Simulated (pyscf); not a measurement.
Addition across a multiple bond or ene-type step: `[Cl][AlH][Cl]` + `[CH2]=[CH2]` → `[CH3][CH2][Al]([Cl])[Cl]`

Gas phase, singlet surface, charge 0. Bonds broken: Al2–H4. Bonds formed: Al2–C5, H4–C6. PySCF, gas phase, ωB97X-D3(BJ)/def2-SVP geometries.

Transition state (Å):

```xyz
10

Cl     0.4086    -1.1697     2.0445
Al    -0.9433    -0.7574     0.4818
Cl    -2.2345    -2.2417    -0.2726
H     -1.7543     0.6545     0.7532
C      0.0415     0.2030    -1.0859
C     -0.8021     1.2127    -0.5919
H      1.1028     0.2238    -0.8205
H     -0.2459    -0.3243    -2.0007
H     -0.4150     1.9965     0.0666
H     -1.7420     1.4573    -1.0964
```

One imaginary mode, 728i cm⁻¹; descent along it reached the two sides named, in the forms told below.

```
bond    change  reactant side (Å)  saddle  product side
------  ------  -----------------  ------  ------------
Al2–H4  breaks              1.570   1.651           2.9
Al2–C5   forms              2.577   2.086         1.935
H4–C6    forms                2.9   1.740         1.105
```

Electronic energies relative to the separated reactants (kcal/mol):

```
level                   barrier  reaction energy  reverse barrier
----------------------  -------  ---------------  ---------------
ωB97X-D3(BJ)/def2-TZVP      2.5            -37.7             40.2
PBE/def2-TZVP               2.0            -34.3             36.3
r²SCAN/def2-TZVP            0.1            -36.1             36.1
B3LYP-D3(BJ)/def2-TZVP      5.7            -33.1             38.7
PBE0-D3(BJ)/def2-TZVP       0.0            -38.6             38.6
M06-2X/def2-TZVP            3.2            -36.7             39.8
ωB97M-D3(BJ)/def2-TZVP      5.8            -34.6             40.3
HF/def2-TZVP               19.2            -26.1             45.3
```

With ωB97M-D3(BJ)/def2-TZVP energies and thermal terms (ideal gas, 1 atm, RRHO with modes under 100 cm⁻¹ raised to 100, one conformer, R ln 2 for chiral ones without a mode under 150 cm⁻¹), in kcal/mol:

| T (K) | ΔH‡ | ΔG‡ | ΔH | ΔG |
|---|---|---|---|---|
| 298 | 6.6 | 17.9 | -30.5 | -20.4 |
| 600 | 6.9 | 29.3 | -30.1 | -10.4 |
| 900 | 7.4 | 40.4 | -29.3 | -0.7 |
| 1200 | 8.0 | 51.3 | -28.5 | +8.7 |

On the reactant side the descent ends in a bound adduct, 15.0 kcal/mol under the separated species and 17.5 kcal/mol under the saddle at ωB97X-D3(BJ)/def2-TZVP. On the product side the descent ends in a point that may be a rotor saddle (no frequency run), 3.4 kcal/mol over the lowest minimum found and 36.7 kcal/mol under the saddle at ωB97X-D3(BJ)/def2-TZVP. At the saddle there is also a short Al–C contact that neither side keeps. One saddle was located; it need not be the lowest between these sides.
